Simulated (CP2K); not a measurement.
**C2H3O2 (SMILES CC([O])=O): UPade/SZV-MOLOPT-SR-GTH (core potential)**

What is the energy change on altering one bond length of C2H3O2 at UPade/SZV-MOLOPT-SR-GTH (core potential)? 

The calculation is run with CP2K 2026.2.

### Step 1. The molecule

The species is C2H3O2 (7 atoms), meant as a doublet with charge 0. As SMILES, `CC([O])=O`. The coordinates come from a PBE0-D4/def2-TZVP relaxation.

Bond lengths: C1–C2 1.483 Å, C2–O3 1.251 Å, C2–O4 1.249 Å, C1–H5 1.090 Å, C1–H6 1.092 Å, C1–H7 1.092 Å. Angles: C1–C2–O3 124.3°, C1–C2–O4 124.7°, O3–C2–O4 111.0°, C2–C1–H5 110.3°, C2–C1–H6 109.3°, C2–C1–H7 109.2°, H5–C1–H6 110.1°, H5–C1–H7 109.9°, H6–C1–H7 108.0°.

### Step 2. The energy at UPade/SZV-MOLOPT-SR-GTH (core potential)

Contents of molecule.inp:

```
&GLOBAL
   PROJECT molecule
   RUN_TYPE ENERGY
   PRINT_LEVEL MEDIUM
&END GLOBAL

&FORCE_EVAL
   METHOD QS
   &DFT
      BASIS_SET_FILE_NAME BASIS_MOLOPT
      POTENTIAL_FILE_NAME GTH_POTENTIALS
      MULTIPLICITY 2
      UKS T
      &QS
         METHOD GPW
         EPS_DEFAULT 1.0E-10
      &END QS
      ! plane-wave cutoff in Ry
      &MGRID
         CUTOFF 400
         REL_CUTOFF 50
         NGRIDS 4
      &END MGRID
      &POISSON
         PERIODIC NONE
         POISSON_SOLVER MULTIPOLE
      &END POISSON
      ! self-consistent field
      &SCF
         SCF_GUESS ATOMIC
         EPS_SCF 1.0E-06
         MAX_SCF 40
         &OT
            MINIMIZER DIIS
            PRECONDITIONER FULL_ALL
         &END OT
         &OUTER_SCF
            EPS_SCF 1.0E-06
            MAX_SCF 8
         &END OUTER_SCF
      &END SCF
      ! functional
      &XC
         &XC_FUNCTIONAL PADE
         &END XC_FUNCTIONAL
      &END XC
      ! extra output
      &PRINT
         &MOMENTS
            PERIODIC F
            REFERENCE COM
            MAX_MOMENT 1
         &END MOMENTS
         &MO_CUBES
            NLUMO 5
            NHOMO -1
            WRITE_CUBE F
         &END MO_CUBES
         &HIRSHFELD OFF
         &END HIRSHFELD
      &END PRINT
   &END DFT
   &SUBSYS
      ! box in angstrom
      &CELL
         ABC 9 10 9.1
         PERIODIC NONE
      &END CELL
      &COORD
         C     -0.205800     0.612400    -0.181600
         C      0.251400    -0.748200     0.190400
         O      1.053300    -0.992800     1.119400
         O     -0.108400    -1.799900    -0.380000
         H     -0.923800     0.559300    -0.999400
         H     -0.661900     1.090200     0.687400
         H      0.656400     1.210900    -0.481900
      &END COORD
      &TOPOLOGY
         &CENTER_COORDINATES
         &END CENTER_COORDINATES
      &END TOPOLOGY
      &KIND C
         BASIS_SET SZV-MOLOPT-SR-GTH-q4
         POTENTIAL GTH-PADE-q4
      &END KIND
      &KIND O
         BASIS_SET SZV-MOLOPT-SR-GTH-q6
         POTENTIAL GTH-PADE-q6
      &END KIND
      &KIND H
         BASIS_SET SZV-MOLOPT-SR-GTH-q1
         POTENTIAL GTH-PADE-q1
      &END KIND
   &END SUBSYS
&END FORCE_EVAL
```

On the command line:

```sh
$ OMP_NUM_THREADS=1 cp2k.psmp -i molecule.inp > molecule.out 2>&1
```

The log of the run:

```text
CP2K| version string:                                       CP2K version 2026.2
[...]
 GLOBAL| Method name                                                        CP2K
[...]
 GLOBAL| Run type                                                         ENERGY
[...]
 DFT| Spin unrestricted (spin-polarized) Kohn-Sham calculation               UKS
 DFT| Multiplicity                                                             2
[...]
 DFT| Charge                                                                   0
[...]
 FUNCTIONAL| PADE:
 QS| Method:                                                                 GPW
[...]
 QS| Density cutoff [a.u.]:                                                200.0
[...]
 QS| Relative density cutoff [a.u.]:                                        25.0
[...]
                             - Atoms:                                          7
[...]
                             - Spherical basis functions:                     19
[...]
 Number of electrons:                                                         12
[...]
     1 OT DIIS     0.15E+00    0.6     0.22514043       -43.2761127356 -4.33E+01
[...]
     8 OT DIIS     0.15E+00    0.7     0.00000092       -44.8929651047 -7.79E-10
  *** SCF run converged in     8 steps ***
[...]
  Overlap energy of the core charge distribution:               0.00000246649918
  Self energy of the core charge distribution:               -112.13330412767246
  Core Hamiltonian energy:                                     33.09682219856970
  Hartree energy:                                              45.37189964670847
  Exchange-correlation energy:                                -11.22838528885102
  Total energy:                                               -44.89296510474612
[...]
                     Mulliken Population Analysis
 #  Atom  Element  Kind  Atomic population (alpha,beta) Net charge  Spin moment
       1     C        1         2.184331     2.182416    -0.366747     0.001915
       2     C        1         1.735375     1.805465     0.459160    -0.070090
       3     O        2         3.416405     2.883115    -0.299519     0.533290
       4     O        2         3.413553     2.885141    -0.298694     0.528412
       5     H        3         0.420479     0.414272     0.165249     0.006206
       6     H        3         0.415159     0.414772     0.170070     0.000387
       7     H        3         0.414699     0.414819     0.170482    -0.000120
 # Total charge and spin       12.000000    11.000000     0.000000     1.000000
[...]
  Dipole moment [Debye]
    X= -0.1104113E+01 Y=  0.3385239E+01 Z= -0.8897784E+00  Total=      3.6702333
[...]
 HOMO - LUMO gap [eV] :    1.213166
 ENERGY| Total FORCE_EVAL ( QS ) energy [hartree]            -44.892965104746125
[...]
```

Run time: 70 s. Hardware: 1 thread of AMD EPYC 7R43 (Zen 3), shared host; peak memory 0.79 GiB.

### Step 3. The distorted shape

Contents of calc.inp:

```
&GLOBAL
  PROJECT calc
  RUN_TYPE ENERGY
  PRINT_LEVEL MEDIUM
&END GLOBAL

&FORCE_EVAL
  METHOD QUICKSTEP
  &DFT
    BASIS_SET_FILE_NAME BASIS_MOLOPT
    POTENTIAL_FILE_NAME GTH_POTENTIALS
    MULTIPLICITY 2
    LSD T
    &QS
      METHOD GPW
      EPS_DEFAULT 1.0E-10
    &END QS
    &MGRID
      CUTOFF 400
      REL_CUTOFF 50
      NGRIDS 4
    &END MGRID
    &POISSON
      PERIODIC NONE
      POISSON_SOLVER MULTIPOLE
    &END POISSON
    &SCF
      SCF_GUESS ATOMIC
      EPS_SCF 1.0E-06
      MAX_SCF 50
      &OT
        MINIMIZER CG
        PRECONDITIONER FULL_ALL
      &END OT
      &OUTER_SCF
        EPS_SCF 1.0E-06
        MAX_SCF 10
      &END OUTER_SCF
    &END SCF
    &XC
      &XC_FUNCTIONAL PADE
      &END XC_FUNCTIONAL
    &END XC
    &PRINT
      &MOMENTS
        PERIODIC F
        REFERENCE COM
        MAX_MOMENT 1
      &END MOMENTS
      &MO_CUBES
        NLUMO 3
        NHOMO -1
        WRITE_CUBE F
      &END MO_CUBES
      &HIRSHFELD OFF
      &END HIRSHFELD
    &END PRINT
  &END DFT
  &SUBSYS
    &CELL
      ABC 9.6 10 9.9
      PERIODIC NONE
    &END CELL
    &COORD
      C      4.208676     5.906900     4.336784
      C      4.665876     4.546300     4.708784
      O      6.109324     4.106012     6.381016
      O      4.306076     3.494600     4.138384
      H      3.490676     5.853800     3.518984
      H      3.752576     6.384700     5.205784
      H      5.070876     6.505400     4.036484
    &END COORD
    &KIND C
      BASIS_SET SZV-MOLOPT-SR-GTH-q4
      POTENTIAL GTH-PADE-q4
    &END KIND
    &KIND O
      BASIS_SET SZV-MOLOPT-SR-GTH-q6
      POTENTIAL GTH-PADE-q6
    &END KIND
    &KIND H
      BASIS_SET SZV-MOLOPT-SR-GTH-q1
      POTENTIAL GTH-PADE-q1
    &END KIND
  &END SUBSYS
&END FORCE_EVAL
```

On the command line:

```sh
$ OMP_NUM_THREADS=1 cp2k.psmp -i calc.inp > calc.out 2>&1
```

The log of the run:

```text
CP2K| version string:                                       CP2K version 2026.2
[...]
 GLOBAL| Method name                                                        CP2K
[...]
 GLOBAL| Run type                                                         ENERGY
[...]
 DFT| Spin unrestricted (spin-polarized) Kohn-Sham calculation               UKS
 DFT| Multiplicity                                                             2
[...]
 DFT| Charge                                                                   0
[...]
 FUNCTIONAL| PADE:
 QS| Method:                                                                 GPW
[...]
 QS| Density cutoff [a.u.]:                                                200.0
[...]
 QS| Relative density cutoff [a.u.]:                                        25.0
[...]
                             - Atoms:                                          7
[...]
                             - Spherical basis functions:                     19
[...]
 Number of electrons:                                                         12
[...]
     1 OT CG       0.15E+00    0.7     0.25467321       -42.7596951550 -4.28E+01
[...]
    19 OT CG       0.13E+00    0.8     0.00000097       -44.8077068661 -2.42E-10
  *** SCF run converged in    19 steps ***
[...]
  Overlap energy of the core charge distribution:               0.00000213754443
  Self energy of the core charge distribution:               -112.13330412767246
  Core Hamiltonian energy:                                     32.65862750069420
  Hartree energy:                                              45.69612111441980
  Exchange-correlation energy:                                -11.02915349106561
  Total energy:                                               -44.80770686607963
[...]
                     Mulliken Population Analysis
 #  Atom  Element  Kind  Atomic population (alpha,beta) Net charge  Spin moment
       1     C        1         2.181183     2.189323    -0.370506    -0.008140
       2     C        1         1.682834     1.913768     0.403397    -0.230934
       3     O        2         3.797409     2.445585    -0.242994     1.351824
       4     O        2         3.115761     3.219851    -0.335612    -0.104090
       5     H        3         0.406632     0.414590     0.178778    -0.007958
       6     H        3         0.408280     0.408611     0.183109    -0.000331
       7     H        3         0.407900     0.408272     0.183828    -0.000372
 # Total charge and spin       12.000000    11.000000     0.000000     1.000000
[...]
  Dipole moment [Debye]
    X= -0.1700016E+01 Y=  0.3830677E+01 Z= -0.1549260E+01  Total=      4.4681478
[...]
 HOMO - LUMO gap [eV] :    0.336789
 ENERGY| Total FORCE_EVAL ( QS ) energy [hartree]            -44.807706866079627
[...]
```

Wall time 93 s (1 thread of AMD EPYC 7R43 (Zen 3), shared host); peak memory 0.81 GiB.

### Step 4. Outcome

Level: UPade/SZV-MOLOPT-SR-GTH (core potential).

| quantity | value |
| --- | --- |
| first shape: total energy | -44.89297 Eh |
| first shape: dipole moment | 3.67 D |
| first shape: HOMO energy (highest over α and β) | -7.74 eV |
| first shape: LUMO energy (lowest over α and β) | -6.52 eV |
| first shape: ⟨S²⟩ | 0.752 |
| distorted shape: total energy | -44.80771 Eh |
| distorted shape: dipole moment | 4.47 D |
| distorted shape: HOMO energy (highest over α and β) | -4.65 eV |
| distorted shape: LUMO energy (lowest over α and β) | -4.31 eV |
| distorted shape: ⟨S²⟩ | 0.872 |
| energy change with the C2–O3 bond stretched from 1.251 to 2.252 Å | 2.320 eV |

With the C2–O3 bond stretched from 1.251 to 2.252 Å the energy rises by 2.32 eV (224 kJ/mol). The first shape isn't relaxed at this level, so the change isn't measured from a minimum. The minimal basis adds a large error of its own. ⟨S²⟩ (distorted shape) is 0.87 where a pure doublet has 0.75: the reference is spin-contaminated.
